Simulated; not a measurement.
# Nudged elastic band run: BH7NP

input.yaml

```yaml
crystal:
  periodic: [false, false, false]
  atoms:
    - { symbol: B, position_ang: [0.462523, -0.934507, 0.955561] }
    - { symbol: "N", position_ang: [1.403822, 0.07933, 1.146256] }
    - { symbol: H, position_ang: [0.680366, -1.793771, 0.120481] }
    - { symbol: H, position_ang: [-0.547366, -0.934155, 1.636643] }
    - { symbol: H, position_ang: [-0.504934, 1.243863, -0.995466] }
    - { symbol: P, position_ang: [-1.601921, 1.099193, -1.918954] }
    - { symbol: H, position_ang: [2.275637, 0.142504, 0.618548] }
    - { symbol: H, position_ang: [1.292302, 0.829244, 1.830216] }
    - { symbol: H, position_ang: [-1.063026, -0.127924, -2.448456] }
    - { symbol: H, position_ang: [-2.397503, 0.396223, -0.94473] }
basis:
  gaussian: { orbitals: def2-SVP }
hamiltonian:
  xc: pbe
neb:
  order_check: false
  images: 3
  f_tol: 0.05
  max_iterations: 60
  climbing: true
  final_atoms:
    - { symbol: B, position_ang: [-0.00798065, -0.5882374, 0.08032024] }
    - { symbol: "N", position_ang: [1.0746158, 0.50888451, 0.65431716] }
    - { symbol: H, position_ang: [0.67021526, -1.40536607, -0.53862661] }
    - { symbol: H, position_ang: [-0.55869451, -1.05685277, 1.07276075] }
    - { symbol: H, position_ang: [1.53084087, 1.01099785, -0.1243832] }
    - { symbol: P, position_ang: [-1.15665634, 0.42857655, -1.18956592] }
    - { symbol: H, position_ang: [1.80855962, 0.05558878, 1.21857853] }
    - { symbol: H, position_ang: [0.6249419, 1.22261477, 1.24747949] }
    - { symbol: H, position_ang: [-1.599474, -0.68669432, -1.97827698] }
    - { symbol: H, position_ang: [-2.38646796, 0.51048811, -0.44250447] }
  initial_path:
    images:
      - { positions_ang: [[0.462523, -0.934507, 0.955561], [1.403822, 0.07933, 1.146256], [0.680366, -1.793771, 0.120481], [-0.547366, -0.934155, 1.636643], [-0.504934, 1.243863, -0.995466], [-1.601921, 1.099193, -1.918954], [2.275637, 0.142504, 0.618548], [1.292302, 0.829244, 1.830216], [-1.063026, -0.127924, -2.448456], [-2.397503, 0.396223, -0.94473]] }
      - { positions_ang: [[0.17333959, -0.88974539, 0.76542747], [1.24901881, 0.28596624, 0.86696431], [0.51568321, -1.79800634, 0.11041812], [-0.60941248, -0.89832395, 1.62036381], [-0.11129509, 1.25450686, -0.5662942], [-1.38178447, 0.77730455, -1.40840899], [2.10712891, 0.21189962, 0.34779997], [1.28901869, 0.86231099, 1.66129695], [-0.81624969, -0.05272611, -2.26126992], [-2.41554749, 0.24681353, -1.13619853]] }
      - { positions_ang: [[-0.11584382, -0.84498379, 0.57529395], [1.09421561, 0.49260249, 0.58767263], [0.35100042, -1.80224169, 0.10035524], [-0.67145895, -0.8624929, 1.60408463], [0.28234382, 1.26515073, -0.13712239], [-1.16164794, 0.4554161, -0.89786397], [1.93862083, 0.28129523, 0.07705194], [1.28573537, 0.89537799, 1.49237789], [-0.56947338, 0.02247179, -2.07408384], [-2.43359198, 0.09740405, -1.32766707]] }
      - { positions_ang: [[-0.06191223, -0.71661059, 0.3278071], [1.08441571, 0.5007435, 0.62099489], [0.51060784, -1.60380388, -0.21913568], [-0.61507673, -0.95967284, 1.33842269], [0.90659235, 1.13807429, -0.1307528], [-1.15915214, 0.44199633, -1.04371494], [1.87359022, 0.168442, 0.64781524], [0.95533864, 1.05899638, 1.36992869], [-1.08447369, -0.33211127, -2.02618041], [-2.41002997, 0.30394608, -0.88508577]] }
      - { positions_ang: [[-0.00798065, -0.5882374, 0.08032024], [1.0746158, 0.50888451, 0.65431716], [0.67021526, -1.40536607, -0.53862661], [-0.55869451, -1.05685277, 1.07276075], [1.53084087, 1.01099785, -0.1243832], [-1.15665634, 0.42857655, -1.18956592], [1.80855962, 0.05558878, 1.21857853], [0.6249419, 1.22261477, 1.24747949], [-1.599474, -0.68669432, -1.97827698], [-2.38646796, 0.51048811, -0.44250447]] }
```

Run as:

```bash
$ dft run input.yaml --threads 2 --pin off --max-ram 3072MiB --backend cpu --events-out ev --progress --plain --runs-dir out
```

Output, in part (warnings, iteration lines, the closing report on the highest movable image, with atoms numbered from 0):

```
NEB end point (image 0): max|allowed force component| = 1.520e-2 eV/Å (the criterion of neb.relax_end_points is 1.000e-2)
NEB end point (image 4): max|allowed force component| = 1.497e-2 eV/Å (the criterion of neb.relax_end_points is 1.000e-2)
NEB iter   1: max|band force component| = 1.191e1 eV/Å  barrier→ = 3.1697 eV  barrier← = 3.1845 eV  Δτ_max = 0.2000 Å  (131 SCF iters)
NEB iter   2: max|band force component| = 2.970e0 eV/Å  barrier→ = 1.2820 eV  barrier← = 1.2967 eV  Δτ_max = 0.2000 Å  (101 SCF iters)
NEB iter   3: max|band force component| = 1.537e0 eV/Å  barrier→ = 0.5562 eV  barrier← = 0.5709 eV  Δτ_max = 0.1472 Å  (91 SCF iters)
NEB iter   4: max|band force component| = 6.010e-1 eV/Å  barrier→ = 0.3553 eV  barrier← = 0.3700 eV  CI = image 2  Δτ_max = 0.1991 Å  (83 SCF iters)
NEB iter   5: max|band force component| = 1.447e0 eV/Å  barrier→ = 0.7863 eV  barrier← = 0.8011 eV  CI = image 2  Δτ_max = 0.2000 Å  (83 SCF iters)
NEB iter   6: max|band force component| = 2.007e0 eV/Å  barrier→ = 1.4414 eV  barrier← = 1.4561 eV  CI = image 2  Δτ_max = 0.1712 Å  (91 SCF iters)
NEB iter   7: max|band force component| = 1.207e0 eV/Å  barrier→ = 1.8173 eV  barrier← = 1.8320 eV  CI = image 2  Δτ_max = 0.2000 Å  (90 SCF iters)
NEB iter   8: max|band force component| = 1.782e0 eV/Å  barrier→ = 2.1653 eV  barrier← = 2.1801 eV  CI = image 2  Δτ_max = 0.0990 Å  (89 SCF iters)
NEB iter   9: max|band force component| = 1.265e0 eV/Å  barrier→ = 2.1668 eV  barrier← = 2.1816 eV  CI = image 2  Δτ_max = 0.1978 Å  (83 SCF iters)
NEB iter  10: max|band force component| = 9.334e-1 eV/Å  barrier→ = 1.9782 eV  barrier← = 1.9929 eV  CI = image 2  Δτ_max = 0.1953 Å  (88 SCF iters)
NEB iter  11: max|band force component| = 6.448e-1 eV/Å  barrier→ = 1.9113 eV  barrier← = 1.9260 eV  CI = image 2  Δτ_max = 0.1874 Å  (87 SCF iters)
NEB iter  12: max|band force component| = 6.236e-1 eV/Å  barrier→ = 1.7722 eV  barrier← = 1.7870 eV  CI = image 2  Δτ_max = 0.0964 Å  (90 SCF iters)
NEB iter  13: max|band force component| = 5.985e-1 eV/Å  barrier→ = 1.6898 eV  barrier← = 1.7045 eV  CI = image 2  Δτ_max = 0.0931 Å  (84 SCF iters)
NEB iter  14: max|band force component| = 5.767e-1 eV/Å  barrier→ = 1.6116 eV  barrier← = 1.6263 eV  CI = image 2  Δτ_max = 0.0913 Å  (84 SCF iters)
NEB iter  15: max|band force component| = 3.850e-1 eV/Å  barrier→ = 1.5788 eV  barrier← = 1.5935 eV  CI = image 2  Δτ_max = 0.0346 Å  (85 SCF iters)
NEB iter  16: max|band force component| = 2.200e-1 eV/Å  barrier→ = 1.5658 eV  barrier← = 1.5805 eV  CI = image 2  Δτ_max = 0.0516 Å  (86 SCF iters)
NEB iter  17: max|band force component| = 1.863e-1 eV/Å  barrier→ = 1.5560 eV  barrier← = 1.5708 eV  CI = image 2  Δτ_max = 0.0707 Å  (85 SCF iters)
NEB iter  18: max|band force component| = 1.926e-1 eV/Å  barrier→ = 1.5489 eV  barrier← = 1.5636 eV  CI = image 2  Δτ_max = 0.0353 Å  (84 SCF iters)
NEB iter  19: max|band force component| = 1.321e-1 eV/Å  barrier→ = 1.5463 eV  barrier← = 1.5610 eV  CI = image 2  Δτ_max = 0.0163 Å  (86 SCF iters)
NEB iter  20: max|band force component| = 7.570e-2 eV/Å  barrier→ = 1.5451 eV  barrier← = 1.5598 eV  CI = image 2  Δτ_max = 0.0138 Å  (88 SCF iters)
NEB iter  21: max|band force component| = 4.587e-2 eV/Å  barrier→ = 1.5444 eV  barrier← = 1.5591 eV  CI = image 2  Δτ_max = 0.0000 Å  (155 SCF iters)
Total energy: -11555.60027977 eV, -424.6604776142 hartree
Atom 0 at     0.058124    -0.606718     0.407899 Å, force     0.011051    -0.016342     0.031672 eV/Å
Atom 1 at     1.140711     0.442662     0.742274 Å, force    -0.050027    -0.002654    -0.042820 eV/Å
Atom 2 at     0.424067    -1.562198    -0.246987 Å, force     0.000033     0.007852     0.000849 eV/Å
Atom 3 at    -0.799626    -0.732601     1.260259 Å, force     0.006907    -0.001272    -0.011241 eV/Å
Atom 4 at     0.196573     0.836939    -0.184082 Å, force     0.033438    -0.007930     0.018015 eV/Å
Atom 5 at    -1.135511     0.695510    -1.250411 Å, force    -0.006900     0.025814    -0.014823 eV/Å
Atom 6 at     2.088746     0.313576     0.382020 Å, force     0.011182     0.005829     0.008868 eV/Å
Atom 7 at     1.120149     0.907396     1.652472 Å, force     0.010161     0.002428     0.010454 eV/Å
Atom 8 at    -0.840363    -0.372610    -2.155752 Å, force    -0.001160    -0.009965    -0.002914 eV/Å
Atom 9 at    -2.252971     0.078043    -0.607594 Å, force    -0.014684    -0.003759     0.001940 eV/Å
Dipole moment:     0.452458     0.154855     0.253943 e Å
```

The forces met the threshold. Neighbouring images differ by up to 1.5 eV, so the band resolves the path poorly. Another band between the same ends (5 images) ends at a top of the same energy, where a vibrational analysis finds 1 clearly imaginary mode. So few images can step over the top or miss a turn of the path. The orbitals stay closed-shell, which can raise the energy where a bond breaks towards radicals; this wasn't checked here.

Final band (atoms are numbered from 1 in the order of the input):

| image | path coordinate (Å) | energy (eV) | H5–P6 (Å) | B1–P6 (Å) | N2–H5 (Å) |
| --- | --- | --- | --- | --- | --- |
| 0 | 0.00 | 0.00 | 1.44 | 4.08 | 3.10 |
| 1 | 1.08 | 0.10 | 1.45 | 3.33 | 2.43 |
| 2 | 2.15 | 1.54 | 1.71 | 2.42 | 1.38 |
| 3 | 3.41 | 0.05 | 2.63 | 1.99 | 1.04 |
| 4 | 4.67 | -0.01 | 2.95 | 1.99 | 1.03 |

Time of the run: 43 s on 2 threads of AMD EPYC 9R14 (Zen 4), on a shared host, peak memory 0.13 GiB.
